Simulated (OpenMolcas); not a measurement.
# triplet ClF, step by step

We compute a series of 9 runs (ROHF/cc-pVTZ, CASSCF(14,8)/cc-pVTZ, CASPT2(14,8)/cc-pVTZ, CASPT2[IPEA 0](14,8)/cc-pVTZ, SC-NEVPT2(14,8)/cc-pVTZ, PC-NEVPT2(14,8)/cc-pVTZ, MC-PDFT[tPBE](14,8)/cc-pVTZ, MC-PDFT[ftPBE](14,8)/cc-pVTZ, and more) of triplet ClF. 

The results are computed with OpenMolcas 26.06.

**1. The system as given**

The species is ClF (2 atoms), meant as a triplet with charge 0. SMILES of the parent species: `FCl`. The shape is that of a PBE0-D4/def2-TZVP optimisation. That shape belongs to the parent species and isn't relaxed for this state.

Bond lengths: F1–Cl2 1.620 Å.

**2. The energy at ROHF/cc-pVTZ (run 1)**

step1.inp

```
&GATEWAY
 BasLib
 $CurrDir
 Coord
 2
 angstrom
 F        0.000000       0.000000       0.031290
 Cl       0.000000       0.000000       1.650960
 Basis
 cc-pVTZ
 Group
 NoSym

&SEWARD

&SCF
 UHF
 Spin
 3
 PrOrbitals
 1 2

&RASSCF
 FileOrb
 $Project.UnaOrb
 Spin
 3
 Nactel
 2 0 0
 Inactive
 12
 Ras2
 2
 OutOrbitals
 Canonical
 OrbListing
 Few
```

The basis set cc-pVTZ is read from a file made from the Basis Set Exchange's data (not shown).

Started as:

```console
export MOLCAS_MEM=1860
pymolcas step1.inp > step1.log
```

The program printed:

```text
--- Start Module: gateway ---
[...]
--- Stop Module: gateway /rc=_RC_ALL_IS_WELL_ ---
[...]
      Basis functions           64
[...]
--- Start Module: scf ---
[...]
       Convergence after  23 Iterations
[...]
::    Total SCF energy                               -558.7900066954
[...]
      Total spin, S                                     1.0074874007
[...]
--- Stop Module: scf /rc=_RC_ALL_IS_WELL_ ---
[...]
--- Start Module: rasscf ---
[...]
      Number of active orbitals                  2
[...]
      Spin quantum number                      1.0
[...]
      Active orbitals                            2
[...]
      Number of CSFs                             1
[...]
      Number of root(s) required                 1
[...]
      Convergence after 12 iterations
[...]
      printout of CI-coefficients larger than  0.05 for root  1
      energy=    -558.777728
      conf/sym  11     Coeff  Weight
             1  uu   1.00000 1.00000
      Natural orbitals and occupation numbers for root  1
      sym 1:   1.000000   1.000000
      ************************************************************************************************************************
      *                                                    Final results                                                     *
[...]
::    RASSCF root number  1 Total energy:   -558.77772815
[...]
      Total electronic charge=   26.000000
      Total            charge=   -0.000000
[...]
      Dipole Moment (debye):
      Origin of the operator (angstrom)=    0.0000    0.0000    1.0808
                   X=  1.7958E-08               Y= -1.5001E-08               Z=  1.7086E+00           Total=  1.7086E+00
      Quadrupole Moment (debye*angstrom):
[...]
--- Stop Module: rasscf /rc=_RC_ALL_IS_WELL_ ---
[...]
```

Wall time 4.8 s (1 thread of Intel Xeon 6975P-C (Granite Rapids), shared host); peak memory 0.4 GiB.

**3. A single-point energy at CASSCF(14,8)/cc-pVTZ (run 2)**

step2.input

```
* ClF CASSCF
&GATEWAY
BasLib
$CurrDir
Coord
2
angstrom
F        0.000000       0.000000       0.031290
Cl       0.000000       0.000000       1.650960
Basis
cc-pVTZ
Group
NoSym
&SEWARD
&RASSCF
FileOrb
$CurrDir/step1.RasOrb
Spin
3
Nactel
14 0 0
Inactive
6
Ras2
8
OrbListing
Few
OrbAppear
Compact
```

The basis set cc-pVTZ is read from a file made from the Basis Set Exchange's data (not shown).

Started as:

```console
export MOLCAS_MEM=1860
pymolcas step2.input > step2.log
```

The program printed:

```text
--- Start Module: gateway ---
[...]
--- Stop Module: gateway /rc=_RC_ALL_IS_WELL_ ---
--- Start Module: seward ---
[...]
      Basis functions           64
--- Stop Module: seward /rc=_RC_ALL_IS_WELL_ ---
--- Start Module: rasscf ---
[...]
      Number of active orbitals                  8
[...]
      Spin quantum number                      1.0
[...]
      Active orbitals                            8
[...]
      Number of CSFs                            28
[...]
      Number of root(s) required                 1
[...]
      Convergence after 10 iterations
[...]
      printout of CI-coefficients larger than  0.05 for root  1
      energy=    -558.787830
      conf/sym  11111111     Coeff  Weight
             1  222222uu  -0.98991 0.97992
            14  22u2u222  -0.14169 0.02008
      Natural orbitals and occupation numbers for root  1
      sym 1:   2.000000   2.000000   1.979924   2.000000   1.979924   2.000000   1.020076   1.020076
      ************************************************************************************************************************
      *                                                    Final results                                                     *
[...]
::    RASSCF root number  1 Total energy:   -558.78782965
[...]
      Total electronic charge=   26.000000
      Total            charge=   -0.000000
[...]
      Dipole Moment (debye):
      Origin of the operator (angstrom)=    0.0000    0.0000    1.0808
                   X=  2.9967E-13               Y=  1.4318E-12               Z=  1.0771E+00           Total=  1.0771E+00
      Quadrupole Moment (debye*angstrom):
[...]
--- Stop Module: rasscf /rc=_RC_ALL_IS_WELL_ ---
[...]
```

Run time: 2.9 s. Hardware: 1 thread of Intel Xeon 6975P-C (Granite Rapids), shared host; peak memory 0.4 GiB.

Runs 3 to 7 aren't shown in full; the table further down has their settings and results.

**4. A single-point energy at MC-PDFT[ftPBE](14,8)/cc-pVTZ (run 8)**

step8.inp

```
&GATEWAY
  BasLib=$CurrDir
  Coord
  2
  angstrom
  F        0.000000       0.000000       0.031290
  Cl       0.000000       0.000000       1.650960
  Basis=cc-pVTZ
  Group=NoSym

&SEWARD

&RASSCF
  FileOrb=$CurrDir/step2.RasOrb
  Spin=3
  Nactel=14 0 0
  Inactive=6
  Ras2=8
  OrbListing=Few
  OrbAppear=Compact

&MCPDFT
  KSDFT=FT:PBE
```

The basis set cc-pVTZ is read from a file made from the Basis Set Exchange's data (not shown).

Started as:

```console
export MOLCAS_MEM=1860
pymolcas step8.inp > step8.log
```

The program printed:

```text
--- Start Module: gateway ---
[...]
--- Stop Module: gateway /rc=_RC_ALL_IS_WELL_ ---
[...]
      Basis functions           64
[...]
--- Start Module: rasscf ---
[...]
      Number of active orbitals                  8
[...]
      Spin quantum number                      1.0
[...]
      Active orbitals                            8
[...]
      Number of CSFs                            28
[...]
      Number of root(s) required                 1
[...]
      Convergence after  4 iterations
[...]
      printout of CI-coefficients larger than  0.05 for root  1
      energy=    -558.787830
      conf/sym  11111111     Coeff  Weight
             1  222222uu  -0.98991 0.97992
            14  22u2u222  -0.14169 0.02008
      Natural orbitals and occupation numbers for root  1
      sym 1:   2.000000   2.000000   1.979924   2.000000   1.979924   2.000000   1.020076   1.020076
      ************************************************************************************************************************
      *                                                    Final results                                                     *
[...]
::    RASSCF root number  1 Total energy:   -558.78782965
[...]
      Total electronic charge=   26.000000
      Total            charge=   -0.000000
[...]
      Dipole Moment (debye):
      Origin of the operator (angstrom)=    0.0000    0.0000    1.0808
                   X= -3.9570E-11               Y=  7.4002E-11               Z=  1.0771E+00           Total=  1.0771E+00
      Quadrupole Moment (debye*angstrom):
[...]
--- Stop Module: rasscf /rc=_RC_ALL_IS_WELL_ ---
[...]
--- Start Module: mcpdft ---
[...]
::    MCPDFT root number  1 Total energy:   -559.70792548
--- Stop Module: mcpdft /rc=_RC_ALL_IS_WELL_ ---
[...]
```

It took 2.9 s on 1 thread of Intel Xeon 6975P-C (Granite Rapids), shared host; peak memory 0.4 GiB.

**5. The energy at MRCI(14,8)/cc-pVTZ (run 9)**

step9.inp

```
* ClF MRCI
>>> EXPORT MOLCAS_PRINT=2
&GATEWAY
BasLib=$CurrDir
Coord
2
angstrom
F        0.000000       0.000000       0.031290
Cl       0.000000       0.000000       1.650960
Basis=cc-pVTZ
Group=NoSym
&SEWARD
&RASSCF
FileOrb=$CurrDir/step2.RasOrb
Spin=3
Nactel=14 0 0
Inactive=6
Ras2=8
OrbListing=Few
OrbAppear=Compact
&MOTRA
LumOrb
Frozen=6
&GUGA
Electrons=14
Spin=3
Inactive=0
Active=8
CIAll=1
&MRCI
SDCI
```

The basis set cc-pVTZ is read from a file made from the Basis Set Exchange's data (not shown).

Started as:

```console
export MOLCAS_MEM=1860
pymolcas step9.inp > step9.log
```

The program printed:

```text
--- Start Module: gateway ---
[...]
--- Stop Module: gateway /rc=_RC_ALL_IS_WELL_ ---
[...]
      Basis functions           64
[...]
      Number of active orbitals                  8
[...]
      Spin quantum number                      1.0
[...]
      Active orbitals                            8
[...]
      Number of CSFs                            28
[...]
      Number of root(s) required                 1
[...]
      Convergence after  4 iterations
[...]
      printout of CI-coefficients larger than  0.05 for root  1
      energy=    -558.787830
      conf/sym  11111111     Coeff  Weight
             1  222222uu  -0.98991 0.97992
            14  22u2u222  -0.14169 0.02008
      Natural orbitals and occupation numbers for root  1
      sym 1:   2.000000   2.000000   1.979924   2.000000   1.979924   2.000000   1.020076   1.020076
      ************************************************************************************************************************
      *                                                    Final results                                                     *
[...]
::    RASSCF root number  1 Total energy:   -558.78782965
[...]
      Dipole Moment (debye):
      Origin of the operator (angstrom)=    0.0000    0.0000    1.0808
                   X= -3.9570E-11               Y=  7.4002E-11               Z=  1.0771E+00           Total=  1.0771E+00
      Quadrupole Moment (debye*angstrom):
[...]
       (But an ACPF correction will be computed)
       USE THE DEFAULT ACPF G-VALUE GFAC=  0.14285714285714285
[...]
                      CI ENERGY:  -559.20670121
[...]
                ACPF CORRECTION:    -0.03697542
[...]
      Total electronic charge=   26.000000
      Total            charge=    0.000000
[...]
     ACPF CORRECTION:     -0.03697542
[...]
  CI State   1     Total energy:   -559.20670121     QDav:     -0.04378213     QACPF:     -0.03697542
[...]
```

It took 55 s on 1 thread of Intel Xeon 6975P-C (Granite Rapids), shared host; peak memory 0.4 GiB.

**6. Overview of the runs**

```csv
run,level,active rule,inactive,energy (Eh),dipole moment (D) of the reference,wall time
1,ROHF/cc-pVTZ,–,–,-558.777728,1.71,4.8 s
2,"CASSCF(14,8)/cc-pVTZ",full valence,6,-558.787830,1.08,2.9 s
3,"CASPT2(14,8)/cc-pVTZ",full valence,6,-559.228347,1.08,2.8 s
4,"CASPT2[IPEA 0](14,8)/cc-pVTZ",full valence,6,-559.238835,1.08,2.7 s
5,"SC-NEVPT2(14,8)/cc-pVTZ",full valence,6,-559.180219,1.08,3.3 s
6,"PC-NEVPT2(14,8)/cc-pVTZ",full valence,6,-559.187219,1.08,3.3 s
7,"MC-PDFT[tPBE](14,8)/cc-pVTZ",full valence,6,-559.591511,1.08,2.6 s
8,"MC-PDFT[ftPBE](14,8)/cc-pVTZ",full valence,6,-559.707925,1.08,2.9 s
9,"MRCI(14,8)/cc-pVTZ",full valence,6,-559.206701,1.08,55 s
```

**7. Summary of results**

```
                                                 quantity          value
                  run 9, MRCI(14,8)/cc-pVTZ: total energy  -559.20670 Eh
run 9, MRCI(14,8)/cc-pVTZ: dipole moment (CASSCF density)         1.08 D
```

Below the ROHF energy at the same shape and in the same basis (cc-pVTZ): CASSCF(14,8) -10.1 mEh; CASPT2(14,8) -450.6 mEh; CASPT2[IPEA 0](14,8) -461.1 mEh; SC-NEVPT2(14,8) -402.5 mEh; PC-NEVPT2(14,8) -409.5 mEh; MRCI(14,8) -429.0 mEh. Active-space methods hold only the correlation inside their space unless a perturbation or CI step follows. All runs together took 80 s, the longest 55 s.
